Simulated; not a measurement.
HO, SMILES `[OH+]` (charge 1, multiplicity 1).

Cartesian coordinates (Å):
SMILES: [OH+]
```xyz
2

O      0.5207     0.0000     0.0000
H     -0.5207     0.0000     0.0000
```
Charge +1, spin multiplicity 1. This is the lowest singlet (a¹Δ), an excited state; the ground state of OH⁺ is the triplet (X³Σ⁻).

**Question.** Give the natural occupations of the active orbitals, the CASSCF energy and the corrected energy for SC-NEVPT2@CASSCF(2e,2o)/cc-pVTZ // B3LYP-D3(BJ)/def2-TZVP.

**Answer.** 
The natural occupations comes out as 1.00, 1.00 and the CASSCF energy is -74.9093 Ha. The corrected energy comes out as -75.0689 Ha.
